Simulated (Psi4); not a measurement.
# BSiH2Cl (SMILES B[Si]Cl): UPBE0/def2-TZVP

What is the energy change on altering one bond length of BSiH2Cl at UPBE0/def2-TZVP? 

The results are computed with Psi4 1.11.

6 further runs of the same task are left out: 3 that didn't finish, 3 set aside as unsound or not needed.

### 1 The molecule

The species is BSiH2Cl (5 atoms), meant as a triplet with charge 0. As SMILES, `B[Si]Cl`. The shape is that of a GFN2-xTB optimisation.

Bond lengths: B1–Si2 1.886 Å, Si2–Cl3 2.073 Å, B1–H4 1.174 Å, B1–H5 1.171 Å. Angles: B1–Si2–Cl3 123.8°, Si2–B1–H4 119.9°, Si2–B1–H5 120.3°, H4–B1–H5 119.8°.

### 2 Energy and forces at UPBE0/def2-TZVP

Contents of bclh2si.py:

```python
import psi4

psi4.set_memory(1600000000)
psi4.set_num_threads(1)
psi4.core.set_output_file('output.dat', False)

geom = psi4.geometry("""
0 3
B
Si 1 1.885549
Cl 2 2.072561 1 123.77798
H 1 1.173644 2 119.91921 3 -0.09564
H 1 1.170501 4 119.76956 2 -179.96515
symmetry c1
no_reorient
no_com
""")

psi4.set_options({
    'basis': 'def2-TZVP',
    'reference': 'uks',
    'puream': True,
    'e_convergence': 1e-09,
    'd_convergence': 1e-08,
    'scf_type': 'pk',
    'dft_radial_points': 99,
    'dft_spherical_points': 590,
    'maxiter': 200,
})

e, wfn = psi4.gradient("PBE0", return_wfn=True)
psi4.oeprop(wfn, "MULLIKEN_CHARGES", "WIBERG_LOWDIN_INDICES", "LOWDIN_CHARGES", title="PBE0")
print('gradient / Eh bohr^-1')
print(e.np.round(6))
print(f'energy = {wfn.energy():.10f} Eh')
```

Command:

```bash
$ python bclh2si.py
```

output.dat (excerpt; [...] marks lines left out):

```text
[...]
  Running in c1 symmetry.
[...]
  Nuclear repulsion =  108.028335849815790
[...]
  Multiplicity = 3
[...]
  Nalpha       = 20
  Nbeta        = 18
[...]
    Number of basis functions: 117
[...]
   @UKS iter   1:  -775.19094886174753   -2.81420e-01   4.92870e-03 DIIS/ADIIS
[...]
   @UKS iter  14:  -775.40653969309187   -6.82121e-12   5.33627e-09 DIIS
[...]
   @S^2 Observed:                2.004403106E+00
[...]
    Orbital Energies [Eh]
    ---------------------
    Alpha Occupied:
       1A   -101.721077     2A    -66.307208     3A     -9.547452
       4A     -7.279236     5A     -7.274995     6A     -7.274563
       7A     -6.791826     8A     -5.384580     9A     -3.720840
      10A     -3.719683    11A     -3.715015    12A     -0.868148
      13A     -0.590533    14A     -0.491721    15A     -0.394981
      16A     -0.386375    17A     -0.379578    18A     -0.362755
      19A     -0.259892    20A     -0.243438
    Alpha Virtual:
      21A     -0.056972    22A     -0.011431    23A      0.053411
      24A      0.062712    25A      0.108265    26A      0.119076
[...]
  @UKS Final Energy:  -775.40653969309187
   => Energetics <=
    Nuclear Repulsion Energy =            108.0283358498157895
    One-Electron Energy =               -1285.4261654279230243
    Two-Electron Energy =                 442.5189940127049795
    DFT Exchange-Correlation Energy =     -40.5277041276895815
    Empirical Dispersion Energy =           0.0000000000000000
    VV10 Nonlocal Energy =                  0.0000000000000000
    Total Energy =                       -775.4065396930917586
[...]
 Multipole Moments:
 ------------------------------------------------------------------------------------
     Multipole            Electronic (a.u.)      Nuclear  (a.u.)        Total (a.u.)
 ------------------------------------------------------------------------------------
 L = 1.  Multiply by 2.5417464519 to convert [e a0] to [Debye]
 Dipole X            :          0.0008304           -0.0005686            0.0002618
 Dipole Y            :         -1.3457888            1.5926320            0.2468432
 Dipole Z            :          4.0380171           -3.8998617            0.1381555
 Magnitude           :                                                    0.2828755
[...]
  -Total Gradient:
     Atom            X                  Y                   Z
    ------   -----------------  -----------------  -----------------
       1        0.000006373688     0.002506487212     0.009824519487
       2        0.000026096287     0.003423495685    -0.019827254235
       3       -0.000018927644    -0.005466722192     0.005399436186
       4       -0.000012834640     0.010976991074     0.002543916062
       5       -0.000000699095    -0.011437637512     0.002055297974
[...]
  Mulliken Charges: (a.u.)
   Center  Symbol    Alpha    Beta     Spin     Total
       1     B     2.86160  2.28025  0.58135 -0.14185
       2    SI     7.53342  6.22871  1.30471  0.23787
       3    CL     8.65333  8.53639  0.11693 -0.18972
       4     H     0.48513  0.46499  0.02015  0.04988
       5     H     0.46652  0.48966 -0.02314  0.04382
   Total alpha = 20.00000, Total beta = 18.00000, Total charge = -0.00000
  Lowdin Charges: (a.u.)
   Center  Symbol    Alpha    Beta     Spin     Total
       1     B     3.06520  2.50259  0.56261 -0.56780
[...]
```

The script printed:

```text
gradient / Eh bohr^-1
[[ 6.0000e-06  2.5060e-03  9.8250e-03]
 [ 2.6000e-05  3.4230e-03 -1.9827e-02]
 [-1.9000e-05 -5.4670e-03  5.3990e-03]
 [-1.3000e-05  1.0977e-02  2.5440e-03]
 [-1.0000e-06 -1.1438e-02  2.0550e-03]]
energy = -775.4065396931 Eh
```

Wall time 78 s (1 thread of AMD EPYC, shared host); peak memory 0.69 GiB.

### 3 The distorted shape, same level

Contents of calc.dat:

```
memory 1.6 GB

molecule {
  0 3
  B     -0.970578     0.345214    -0.393086
  Si     0.038102    -1.104676     0.266974
  Cl     2.311390    -0.930270     0.961480
  H     -0.480958     1.408464    -0.478006
  H     -2.083868     0.190284    -0.719666
  symmetry c1
  no_reorient
  no_com
}

set {
  reference            uks
  puream               true
  e_convergence        1e-09
  d_convergence        1e-08
  scf_type             pk
  dft_radial_points    99
  dft_spherical_points 590
  maxiter              200
}

e, wfn = gradient('pbe0/def2-TZVP', return_wfn=True)
oeprop(wfn, 'LOWDIN_CHARGES', 'MAYER_INDICES', 'DIPOLE')
```

Command:

```bash
$ psi4 -i calc.dat -o calc.out -n 1
```

calc.out (excerpt; [...] marks lines left out):

```text
[...]
  Running in c1 symmetry.
[...]
  Nuclear repulsion =   98.885279701956335
[...]
  Multiplicity = 3
[...]
  Nalpha       = 20
  Nbeta        = 18
[...]
    Number of basis functions: 117
[...]
   @UKS iter   1:  -775.17531254694859   -4.60360e-01   4.90726e-03 DIIS/ADIIS
[...]
   @UKS iter  14:  -775.38456237726382   -1.29603e-11   8.25003e-09 DIIS
[...]
   @S^2 Observed:                2.004939903E+00
[...]
  @UKS Final Energy:  -775.38456237726382
   => Energetics <=
    Nuclear Repulsion Energy =             98.8852797019563354
    One-Electron Energy =               -1267.3133645047580558
    Two-Electron Energy =                 433.5194374416041683
    DFT Exchange-Correlation Energy =     -40.4759150160662031
    Empirical Dispersion Energy =           0.0000000000000000
    VV10 Nonlocal Energy =                  0.0000000000000000
    Total Energy =                       -775.3845623772638191
[...]
  -Total Gradient:
     Atom            X                  Y                   Z
    ------   -----------------  -----------------  -----------------
       1        0.002933777647    -0.011710936742     0.003651279825
       2       -0.057387829041     0.010583307533    -0.020961609124
       3        0.051948427802     0.002321030664     0.016238036545
       4       -0.007633108408    -0.007716070625    -0.000704056532
       5        0.010135884329     0.006523965769     0.001775126108
[...]
 Multipole Moments:
 ------------------------------------------------------------------------------------
     Multipole            Electronic (a.u.)      Nuclear  (a.u.)        Total (a.u.)
 ------------------------------------------------------------------------------------
 L = 1.  Multiply by 2.5417464519 to convert [e a0] to [Debye]
 Dipole X            :        -62.0612209           61.2447803           -0.8164407
 Dipole Y            :         52.6274324          -52.8277398           -0.2003074
 Dipole Z            :        -32.1910654           31.9735878           -0.2174776
 Magnitude           :                                                    0.8683288
[...]
```

Wall time 80 s (1 thread of AMD EPYC, shared host); peak memory 0.69 GiB.

### 4 What came out

At UPBE0/def2-TZVP:

| quantity | value |
| --- | --- |
| first shape: total energy | -775.40654 Eh |
| first shape: dipole moment | 0.72 D |
| first shape: HOMO energy (highest over α and β) | -6.62 eV |
| first shape: LUMO energy (lowest over α and β) | -3.32 eV |
| first shape: ⟨S²⟩ | 2.004 |
| first shape: largest force on an atom | 1.035 eV/Å |
| distorted shape: total energy | -775.38456 Eh |
| distorted shape: dipole moment | 2.21 D |
| distorted shape: HOMO energy (highest over α and β) | -7.11 eV |
| distorted shape: LUMO energy (lowest over α and β) | -3.97 eV |
| distorted shape: ⟨S²⟩ | 2.005 |
| distorted shape: largest force on an atom | 3.188 eV/Å |
| energy change with the Si2–Cl3 bond stretched from 2.073 to 2.383 Å | 0.598 eV |

In words: With the Si2–Cl3 bond stretched from 2.073 to 2.383 Å the energy rises by 0.60 eV (57.7 kJ/mol). The first shape isn't relaxed at this level, so the change isn't measured from a minimum. The largest force (first shape) is 1.03 eV/Å: the shape isn't a stationary point for this species at this level. Mulliken charges (first shape) run from -0.19 on Cl3 to +0.24 on Si2.
